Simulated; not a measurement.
This script for a composite energy at a relaxed geometry of CH₄AlN, SMILES [CH2]1[NH][AlH]1 with the program's Python interface holds a mistake.

Script `ch4aln_composite.py`:
```python
# -*- coding: utf-8 -*-
'''A composite energy for CH4AlN: DFT geometry, MP2 basis limit, coupled-cluster correction.'''

import itertools

import dft
from ase.data import atomic_numbers, covalent_radii
import numpy as np

ch4aln = (
    dft.Crystal.molecule()
    .atom('C', [-0.5917, -0.0719, -0.5304])
    .atom('N', [-0.5873, 0.3318, 0.8818])
    .atom('Al', [0.972, -0.5723, 0.2393])
    .atom('H', [-1.3162, -0.8102, -0.7392])
    .atom('H', [-0.6229, 0.8508, -1.2323])
    .atom('H', [-0.3081, 1.3552, 0.9677])
    .atom('H', [2.5155, -1.1514, 0.3674])
)

calculation = (
    ch4aln.calculation()
    .basis(gaussian='def2-SVP')
    .functional('r2SCAN')
)
symbols = [site.symbol for site in ch4aln.cartesian_sites]
start = np.array([site.position_ang for site in ch4aln.cartesian_sites], dtype=float)
r = calculation.relax(force_tolerance=0.01, max_steps=30).run(cores=2, threads=1).report
end = np.array(r['positions_ang'])
# pairs closer than 1.2 times the sum of covalent radii, before or after
radius = [covalent_radii[atomic_numbers[s]] for s in symbols]
span = lambda where, i, j: np.linalg.norm(where[i] - where[j])
bonded = [(i, j) for i, j in itertools.combinations(range(len(symbols)), 2) if min(span(start, i, j), span(end, i, j)) < 1.2 * (radius[i] + radius[j])]
print('pair        before    after (A)')
for i, j in bonded:
    print(f'{symbols[i]}{i}-{symbols[j]}{j}'.ljust(10), f'{span(start, i, j):8.4f} {span(end, i, j):8.4f}')

minimum = dft.Crystal.molecule()
for symbol, place in zip(symbols, end):
    minimum = minimum.atom(symbol, place.tolist())
at_minimum = minimum.calculation()
# MP2 extrapolated to the basis limit, plus the small-basis difference CCSD(T) - MP2
level = lambda method, basis: at_minimum.basis(gaussian=basis).correlation(method).run(threads=1).report
small, large, cluster = level('mp2', 'cc-pVDZ'), level('mp2', 'cc-pVTZ'), level('ccsd_t', 'cc-pVDZ')
corr = lambda each: (each['free_energy_ev'] - each['reference_energy_ev']) / 27.211386246
mp2_limit = (27 * corr(large) - 8 * corr(small)) / 19
pieces = {'HF / cc-pVTZ': large['reference_energy_ev'] / 27.211386246, 'MP2 correlation, DZ-TZ limit': mp2_limit, 'CCSD(T) - MP2 / cc-pVDZ': corr(cluster) - corr(small)}
for name, value in pieces.items():
    print(f'{name:32s} {value:14.6f} Ha')
print(f'{"sum":32s} {sum(pieces.values()):14.6f} Ha')
print('T1 diagnostic', round(cluster['correlation']['coupled_cluster']['t1_diagnostic'], 4))
```

```console
$ python ch4aln_composite.py
Traceback (most recent call last):
  File "ch4aln_composite.py", line 28, in <module>
    r = calculation.relax(force_tolerance=0.01, max_steps=30).run(cores=2, threads=1).report
        ~~~~~~~~~~~~~~~~~~~~~~~~~~~~~~~~~~~~~~~~~~~~~~~~~~~~~~~~~^^^^^^^^^^^^^^^^^^^^
TypeError: Calculation.run() got an unexpected keyword argument 'cores'
$ echo $?
1
```

What is wrong, and how is it mended?

The fault: run() has no such keyword. The cap on steps that the faulty run carried goes too. The correction:

```diff
--- before
+++ after
@@ -27,3 +27,3 @@
 start = np.array([site.position_ang for site in ch4aln.cartesian_sites], dtype=float)
-r = calculation.relax(force_tolerance=0.01, max_steps=30).run(cores=2, threads=1).report
+r = calculation.relax(force_tolerance=0.01).run(threads=1).report
 end = np.array(r['positions_ang'])
```

After the fix:

```console
$ python ch4aln_composite.py
pair        before    after (A)
C0-N1        1.4688   1.5087
C0-Al2       1.8133   1.9362
C0-H3        1.0553   1.1054
C0-H4        1.1597   1.1054
N1-Al2       1.9135   1.7329
N1-H5        1.0643   1.0135
Al2-H6       1.6535   1.5744
HF / cc-pVTZ                        -336.545691 Ha
MP2 correlation, DZ-TZ limit          -0.497924 Ha
CCSD(T) - MP2 / cc-pVDZ               -0.043887 Ha
sum                                 -337.087502 Ha
T1 diagnostic 0.019
```

What to keep in mind:
- Total energies depend on the basis set; only differences at equal settings carry meaning.
- The sum leaves out core correlation, relativity, the Hartree-Fock basis error and zero-point energy; a DZ-TZ extrapolation is rough.
- Inner cores stay frozen, so this is valence correlation.
- For Al to Cl the sets with a tight d function, cc-pV(X+d)Z, are usual.
- An extrapolation from small basis sets is rough.
- Run time: 29 s on 1 thread of Arm Neoverse V2, on a shared host, peak memory 0.3 GiB.
